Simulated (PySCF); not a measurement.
## Cost of excited-state runs on `InChI=1S/C3H6S/c1-3(2)4/h1-2H3`

Structure with atom numbers: `[CH3:1][C:2]([CH3:3])=[S:4]`; H(Xn) means a hydrogen on atom n.

PySCF with density fitting, on 1 thread of an AMD EPYC 9R45 96-Core, shared host. Command: `OMP_NUM_THREADS=1 python excited_run.py task.json out`

Q: How long does each of these runs take, and how much memory?
- vibronic structure, PBE0/6-31+G*; Tamm-Dancoff; grid level 1
- excited-state relaxation, PBE0/6-31+G*; state S1; TDA; grid level 1
- excited-state relaxation, PBE0/6-31+G*; state T1; TDA; grid level 1
- excited-state relaxation, PBE0/6-31+G*; state T1; UKS; grid level 1

A: 
| run | level | basis functions | wall time | peak memory (GiB) |
| --- | --- | --- | --- | --- |
| vibronic structure | PBE0/6-31+G* | 88 | 3.1 s | 0.48 |
| excited-state relaxation | PBE0/6-31+G* | 88 | 30 s | 0.46 |
| excited-state relaxation | PBE0/6-31+G* | 88 | 26 s | 0.47 |
| excited-state relaxation | PBE0/6-31+G* | 88 | 27 s | 0.46 |

Times from a shared host are rough.
